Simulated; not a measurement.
One start relaxed at several levels (unnamed code in cc-pVDZ; correlated levels with the program's default frozen cores; the program runs restricted): OH2, start shape: linear.

```xyz
3

O      0.0000     0.0000     0.0000
H      0.0000     0.0000     0.9967
H      0.0000     0.0000    -0.9967
```
Charge 0, spin multiplicity 1.

FCI started from a stationary point reached with frozen-core CCSD(T)/cc-pVDZ. The start has about D∞h symmetry, which a relaxation tends to keep; saddle points are then followed down their imaginary modes, and whether a run stops on one can hang on numerical noise. Bonds are judged by distance (1.2 times the sum of covalent radii, 1.32 for bridging hydrogen, 1.5 where pieces are held stiffly; atoms across a flat four-ring of two O, N, S or halogen bridges, and doubly bridged s-block atoms, are not joined).

```csv
level,first stationary point,lowering from it (kcal/mol),final structure,point group,O–H bonds (Å),lowest mode (cm⁻¹),"rough cost (core-s, shared machine)"
HF,"saddle of order 2, 1769i, 1769i cm⁻¹",35.0,"same bonds, bent, 105°",C2v,0.946,1776,8
r2SCAN,"saddle of order 2, 1608i, 1608i cm⁻¹",33.2,"same bonds, bent, 102°",C2v,0.967,1673,10
MP2,"saddle of order 2, 1734i, 1734i cm⁻¹",36.0,"same bonds, bent, 102°",C2v,0.965,1678,9
CCSD(T),"saddle of order 2, 1757i, 1757i cm⁻¹",36.8,"same bonds, bent, 102°",C2v,0.966,1690,20
FCI,"saddle of order 2, 1758i, 1758i cm⁻¹",36.8,"same bonds, bent, 102°",C2v,0.967,1689,5000 (from a pre-relaxed start)
```

FCI: Full CI is exact only within this basis and frozen core, and gives the lowest state of the symmetry of its starting determinant.
